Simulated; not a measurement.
The input, for the program:

```yaml
crystal:
  periodic: [false, false, false]
  atoms:
    - {symbol: Ge, position_ang: [-0.012410, -0.259999, 0.699649]}
    - {symbol: O, position_ang: [-0.013243, 1.375843, 0.181927]}
    - {symbol: S, position_ang: [0.034721, -0.097499, -1.675760]}
basis:
  gaussian: {orbitals: "6-31G*", fitting: {mean_field: def2-universal-jkfit}}
magnetization: {spin_polarized: false, initial_magnetization: 2}
correlation: {method: sc_nevpt2, electrons: outside_noble_gas, active_space: {window: {electrons: 4, orbitals: 4}, states: [{multiplicity: 3, irrep: Sigma, weights: [1]}]}}
```

```sh
$ dft run in.yaml --threads 1 --pin off --events-out ev --progress --plain --max-ram 2393MiB
```

Problem. How does this run end?

Solution. Stopped by an error. The input was made wrong on purpose (irrep not in the group), so the run isn't a sound calculation of what was asked.
```
the irreps are read with x along [-0.007, 1.000, -0.000], y along [-0.020, 0.000, 1.000] and z along [1.000, 0.007, 0.020] of the geometry given
471 factors; integrals over basis functions are off by at most 9.1e-2 eV
mean field evaluation 1: about -69311.2122 eV, gradient 4.4e1 eV
mean field evaluation 2: about -69304.3001 eV, gradient 7.3e1 eV
mean field evaluation 4: about -69317.1011 eV, gradient 4.7e0 eV
mean field evaluation 8: about -69317.7677 eV, gradient 2.8e0 eV
mean field evaluation 16: about -69317.8788 eV, gradient 2.7e-1 eV
mean field evaluation 32: about -69315.1799 eV, gradient 2.6e1 eV
mean field evaluation 64: about -69314.1928 eV, gradient 5.2e0 eV
mean field evaluation 96: about -69314.2163 eV, gradient 1.8e-3 eV
mean field evaluation 128: about -69317.9265 eV, gradient 1.2e-1 eV
mean field evaluation 160: about -69317.9277 eV, gradient 2.9e-1 eV
mean field evaluation 192: about -69317.9114 eV, gradient 3.3e-4 eV
mean field evaluation 224: about -69314.2163 eV, gradient 2.6e-6 eV
mean field -69317.92967276 eV, -2547.3869300935 hartree, gradient 3.0e-6 eV, S^2 2.000000; 20 other end points of the search recorded, 0 dependent functions left out
reference -69317.91138244 eV, -2547.3862579369 hartree; 29, 27 occupied and 40, 42 virtual orbitals, 471 factors
Error: the irrep Sigma is not accepted for these orbitals, which take A', A'', or 1 to 2
```

Run time: the run behind this (3 atoms in its input) lasted 30 s of wall time on one thread of AMD EPYC 7B13. The host was shared with other jobs. The program was a development build.
